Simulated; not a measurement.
The gradient vanishes at this geometry of CH4 (point group D4h).

```xyz
5

C      0.0000     0.0000     0.0000
H      1.0960     0.0000     0.0000
H      0.0000     1.0960     0.0000
H     -1.0960     0.0000     0.0000
H      0.0000    -1.0960     0.0000
```
Charge 0, spin multiplicity 1.

Question: Is this stationary point a minimum or a saddle point for PBE/6-31G*, restricted? Give the evidence from the Hessian.

Answer: Saddle of order 4, 5899i, 820i, 364i, 364i cm⁻¹. Harmonic wavenumbers (cm⁻¹): 5899i, 820i, 364i, 364i, 1356, 2951 (the lowest ones). The lowest imaginary mode moves mainly H2, H3, H4, H5. Stepping along it and relaxing lowers the energy by 142.3 kcal/mol: the bonds are kept, in a shape that is tetrahedral (that point against this one: sorted bond angles differing by up to 71°), and the point group is then Td (minimum). At the first point: An imaginary wavenumber of thousands of cm⁻¹ is too large for a motion of nuclei on one smooth surface; it usually comes from a determinant near an instability or a crossing of states.
